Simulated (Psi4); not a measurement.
# UHF/cc-pVDZ (Cholesky decomposition, cholesky tolerance 0.001, sweep point 6) run of Si2H4 (SMILES [SiH][SiH3])

What is the vertical ionisation energy of Si2H4 at UHF/cc-pVDZ (Cholesky decomposition, cholesky tolerance 0.001, sweep point 6)? 

The calculation is run with Psi4 1.11.

2 further runs of the same task are left out: 2 set aside as unsound or not needed.

## Step 1: The molecule

Si2H4: 6 atoms, total charge 0, spin state triplet. SMILES: `[SiH][SiH3]`. The shape is that of a GFN2-xTB optimisation.

Bond lengths: Si1–Si2 2.254 Å, Si1–H3 1.473 Å, Si2–H4 1.467 Å, Si2–H5 1.474 Å, Si2–H6 1.474 Å. Angles: Si1–Si2–H4 105.5°, Si1–Si2–H5 115.5°, Si1–Si2–H6 115.4°, Si2–Si1–H3 128.8°, H4–Si2–H5 107.9°, H4–Si2–H6 107.9°, H5–Si2–H6 104.3°.

## Step 2: A single-point energy at UHF/cc-pVDZ (Cholesky decomposition, cholesky tolerance 0.001, sweep point 6)

File input.dat:

```
memory 1.6 GB

molecule {
  0 3
  Si     0.322720    -1.575880     0.287350
  Si    -0.300130     0.523270    -0.245660
  H      1.427930    -2.017820     1.155760
  H     -1.456530     0.376070    -1.136010
  H      0.714920     1.325330    -0.951090
  H     -0.708920     1.369020     0.889660
  units angstrom
  symmetry c1
}

set globals {
  reference uhf
  puream true
  scf_type cd
  cholesky_tolerance 0.001
  maxiter 150
}

e_tot, wfn = energy("hf/cc-pVDZ", return_wfn=True)
```

Run with:

```
psi4 -i input.dat -o output.dat -n 1
```

output.dat:

```text
[...]
  Running in c1 symmetry.
[...]
  Nuclear repulsion =   76.540044270488778
[...]
  Multiplicity = 3
[...]
  Nalpha       = 17
  Nbeta        = 15
[...]
    Number of basis functions: 56
[...]
   @UHF iter   1:  -580.06960773574065   -5.92829e-01   2.73341e-03 DIIS/ADIIS
[...]
   @UHF iter   9:  -580.11400879831615   -2.62913e-08   4.97351e-07 DIIS
[...]
   @S^2 Observed:                2.012845974E+00
[...]
    Orbital Energies [Eh]
    ---------------------
    Alpha Occupied:
       1A    -68.788784     2A    -68.784470     3A     -6.143347
       4A     -6.136362     5A     -4.253875     6A     -4.251756
       7A     -4.243420     8A     -4.242535     9A     -4.241981
      10A     -4.241668    11A     -0.774571    12A     -0.671636
      13A     -0.501598    14A     -0.492413    15A     -0.459653
      16A     -0.356338    17A     -0.308216
    Alpha Virtual:
      18A      0.128396    19A      0.146042    20A      0.169313
      21A      0.193578    22A      0.216960    23A      0.344352
      24A      0.365275    25A      0.401953    26A      0.402805
[...]
  @UHF Final Energy:  -580.11400879831615
   => Energetics <=
    Nuclear Repulsion Energy =             76.5400442704887780
    One-Electron Energy =                -956.4304883744638346
    Two-Electron Energy =                 299.7764353056589357
    Total Energy =                       -580.1140087983160356
  UHF NO Occupations:
  HONO-2 :   15  A 1.9943550
  HONO-1 :   16  A 1.0000000
[...]
 Multipole Moments:
 ------------------------------------------------------------------------------------
     Multipole            Electronic (a.u.)      Nuclear  (a.u.)        Total (a.u.)
 ------------------------------------------------------------------------------------
 L = 1.  Multiply by 2.5417464519 to convert [e a0] to [Debye]
 Dipole X            :          0.0831401           -0.0592217            0.0239184
 Dipole Y            :         -2.8116277            2.7590956           -0.0525321
 Dipole Z            :          0.1281023           -0.1092692            0.0188330
 Magnitude           :                                                    0.0607157
[...]
```

Wall time 2.1 s (1 thread of AMD EPYC 9R45 (Zen 5), shared host); peak memory 0.3 GiB.

## Step 3: The doublet cation at the same level

File job.in:

```
memory 1600 mb

molecule {
  1 2
  Si     0.322720    -1.575880     0.287350
  Si    -0.300130     0.523270    -0.245660
  H      1.427930    -2.017820     1.155760
  H     -1.456530     0.376070    -1.136010
  H      0.714920     1.325330    -0.951090
  H     -0.708920     1.369020     0.889660
  symmetry c1
}

set basis cc-pVDZ
set reference uhf
set puream true
set scf_type cd
set cholesky_tolerance 0.001
set maxiter 150

energy_value, wavefunction = energy('scf', return_wfn=True)
print_variables()
```

Run with:

```
psi4 -i job.in -o job.out -n 1
```

job.out:

```text
[...]
  Running in c1 symmetry.
[...]
  Nuclear repulsion =   76.540044270488778
[...]
  Multiplicity = 2
[...]
  Nalpha       = 16
  Nbeta        = 15
[...]
    Number of basis functions: 56
[...]
   @UHF iter   1:  -579.77444960068681   -2.97671e-01   3.59087e-03 ADIIS/DIIS
[...]
   @UHF iter   9:  -579.83560091734148   -1.45591e-08   4.27173e-07 DIIS
[...]
   @S^2 Observed:                7.575336926E-01
[...]
    Orbital Energies [Eh]
    ---------------------
    Alpha Occupied:
       1A    -69.100205     2A    -68.982226     3A     -6.448475
       4A     -6.337231     5A     -4.557985     6A     -4.549963
       7A     -4.547063     8A     -4.444599     9A     -4.442000
      10A     -4.441944    11A     -0.994522    12A     -0.886203
      13A     -0.713410    14A     -0.675099    15A     -0.672246
      16A     -0.600359
    Alpha Virtual:
      17A     -0.249686    18A     -0.080645    19A     -0.053183
      20A     -0.013863    21A      0.007764    22A      0.033815
      23A      0.144801    24A      0.152986    25A      0.194924
[...]
  @UHF Final Energy:  -579.83560091734148
   => Energetics <=
    Nuclear Repulsion Energy =             76.5400442704887780
    One-Electron Energy =                -948.7163544566512883
    Two-Electron Energy =                 292.3407092688209445
    Total Energy =                       -579.8356009173414805
  UHF NO Occupations:
  HONO-2 :   14  A 1.9997859
  HONO-1 :   15  A 1.9966769
[...]
 Multipole Moments:
 ------------------------------------------------------------------------------------
     Multipole            Electronic (a.u.)      Nuclear  (a.u.)        Total (a.u.)
 ------------------------------------------------------------------------------------
 L = 1.  Multiply by 2.5417464519 to convert [e a0] to [Debye]
 Dipole X            :          0.5048850           -0.0592217            0.4456633
 Dipole Y            :         -3.8686487            2.7590956           -1.1095531
 Dipole Z            :          0.4805298           -0.1092692            0.3712606
 Magnitude           :                                                    1.2520217
[...]
```

It took 2.1 s on 1 thread of AMD EPYC 9R45 (Zen 5), shared host; peak memory 0.3 GiB.

## Step 4: Outcome

At UHF/cc-pVDZ (Cholesky decomposition, cholesky tolerance 0.001, sweep point 6):

| quantity | value |
| --- | --- |
| triplet Si2H4: total energy | -580.11401 Eh |
| triplet Si2H4: dipole moment | 0.15 D |
| triplet Si2H4: HOMO energy (highest over α and β) | -8.39 eV |
| triplet Si2H4: LUMO energy (lowest over α and β) | 0.86 eV |
| triplet Si2H4: ⟨S²⟩ | 2.013 |
| doublet cation: total energy | -579.83560 Eh |
| doublet cation: HOMO energy (highest over α and β) | -16.34 eV |
| doublet cation: LUMO energy (lowest over α and β) | -6.79 eV |
| doublet cation: ⟨S²⟩ | 0.758 |
| vertical ionisation energy (to the doublet cation) | 7.576 eV |

Removing an electron at fixed nuclei costs 7.58 eV (731 kJ/mol).
